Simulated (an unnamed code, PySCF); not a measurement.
Molecule: LiF (charge 0, singlet). SMILES: [Li][F]
Coordinates optimised at B3LYP-D3(BJ)/def2-TZVP (unnamed code):
```
Li
F 1 1.5615
```

Property: vertical triplet-singlet gap (E(triplet) - E(singlet); each state is the SCF solution reached for its spin), in eV. Cores are frozen in MP2, double hybrids, RPA and coupled cluster. Open shells: UHF or UKS. Spin-orbit coupling is left out. Non-relativistic. CBS(X,Y): correlation extrapolated as X^-3; Hartree-Fock from the larger set. The bracket is a focal-point correction in the basis named.

```json
[
 {"level": "r2SCAN/def2-TZVPD", "program": "unnamed code", "vertical triplet-singlet gap (eV)": "6.55", "minus last row": "-0.16"},
 {"level": "M06-2X/def2-TZVPD", "program": "PySCF", "vertical triplet-singlet gap (eV)": "6.65", "minus last row": "-0.06"},
 {"level": "CAM-B3LYP/def2-TZVPD", "program": "unnamed code", "vertical triplet-singlet gap (eV)": "6.67", "minus last row": "-0.04"},
 {"level": "B2PLYP/def2-TZVPD", "program": "unnamed code", "vertical triplet-singlet gap (eV)": "6.64", "minus last row": "-0.07"},
 {"level": "RI-MP2/def2-QZVPPD", "program": "unnamed code", "vertical triplet-singlet gap (eV)": "6.95", "minus last row": "0.24"},
 {"level": "SCS-MP2/def2-SVPD", "program": "unnamed code", "vertical triplet-singlet gap (eV)": "6.78", "minus last row": "0.07"},
 {"level": "SCS-MP2/def2-QZVPPD", "program": "unnamed code", "vertical triplet-singlet gap (eV)": "6.80", "minus last row": "0.09"},
 {"level": "CCSD(T)/def2-SVPD", "program": "unnamed code", "vertical triplet-singlet gap (eV)": "6.65", "minus last row": "-0.06"},
 {"level": "RI-MP2/CBS(def2-TZVPPD,def2-QZVPPD)+[CCSD(T)-MP2]/def2-TZVPPD", "program": "unnamed code", "vertical triplet-singlet gap (eV)": "6.72", "minus last row": "0.01"},
 {"level": "CCSD(T)/CBS(def2-TZVPPD,def2-QZVPPD)", "program": "unnamed code", "vertical triplet-singlet gap (eV)": "6.71", "minus last row": "0.00"}
]
```
